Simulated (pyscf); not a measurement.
Structures and frequencies: ωB97X-D3(BJ)/def2-SVP in PySCF.

Q: For the elementary gas-phase step F–CH(F)–O–SiH₂–O–SiH₃ → O=C(F)–F + H₃Si–O–SiH₃ (singlet surface; C–H, O–Si broken, H–Si formed), what barrier and reaction energy does ωB97M-D3(BJ)/def2-TZVP give, measured from the reactant's lowest minimum found?

A: ΔE‡ = 2.92 eV, ΔE = +1.79 eV. Zero-point energy shifts the barrier by -0.14 eV. It is an elimination, with an imaginary mode of 467i cm⁻¹. One saddle was located; it need not be the lowest between these sides.
